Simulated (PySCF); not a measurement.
Choosing a molecule for a target property.

Each SMILES stands for a single optimised conformer of the isolated species, non-relativistic unless stated; the electronic structure was computed with PySCF and density fitting.

The conformers computed, where there is a choice (atom-mapped SMILES and torsion angles):
- `[CH3:1][CH2:2][CH:3]=[O:4]`: C1–C2–C3–O4 -1°

The conformers of `O=S1CCCCCC1` and `FC(F)(F)O[C@H]1C=CC[SiH2]1` aren't listed.

(1) Wanted: HOMO–LUMO gap above 10 eV (CAM-B3LYP/def2-SVPD) and lowest triplet excitation (Tamm–Dancoff) above 4.2 eV (TDA CAM-B3LYP/def2-SVPD), at PBE0-D3(BJ)/def2-SVP geometries. Which candidate meets both?
A. `CCC=O`
B. `C1S(CCCCC1)=O`
C. `FC(F)(F)O[C@H]1C=CC[SiH2]1`
D. `[F][Cu]<-[c-]1[nH]cc[nH+]1`
E. `C1COC1`

(2) Wanted: static isotropic polarisability between 70 au and 90 au (CAM-B3LYP/def2-SVPD) and lowest singlet excitation above 5 eV (TDDFT CAM-B3LYP/def2-SVPD), at PBE0-D3(BJ)/def2-SVP geometries. Which candidate meets both?
A. `CCC=O`
B. `C1COC1`
C. `O=S1CCCCCC1`
D. `FC(F)(F)O[C@H]1C=CC[SiH2]1`

Answers

(1) E. Computed values:
```csv
species,HOMO–LUMO gap,lowest triplet excitation (Tamm–Dancoff)
[F][Cu]<-[c-]1[nH]cc[nH+]1,8.13 eV,4.06 eV
C1S(CCCCC1)=O,8.90 eV,5.11 eV
CCC=O,9.52 eV,3.79 eV
FC(F)(F)O[C@H]1C=CC[SiH2]1,9.83 eV,4.28 eV
C1COC1,10.08 eV,6.61 eV
```

(2) D. Computed values:
```csv
species,static isotropic polarisability,lowest singlet excitation
C1COC1,39.2 au,6.86 eV
CCC=O,41.3 au,4.39 eV
FC(F)(F)O[C@H]1C=CC[SiH2]1,88.9 au,6.69 eV
O=S1CCCCCC1,93.2 au,5.78 eV
```

Run times: 5 timed runs behind this (TDDFT CAM-B3LYP/def2-SVPD; inputs of 10 to 20 atoms) needed 22 s to 5 min of wall time each (median 3.4 min), on one thread of various Arm Neoverse and Intel Xeon processors (where recorded). Some hosts were shared with other jobs, which can slow a run.
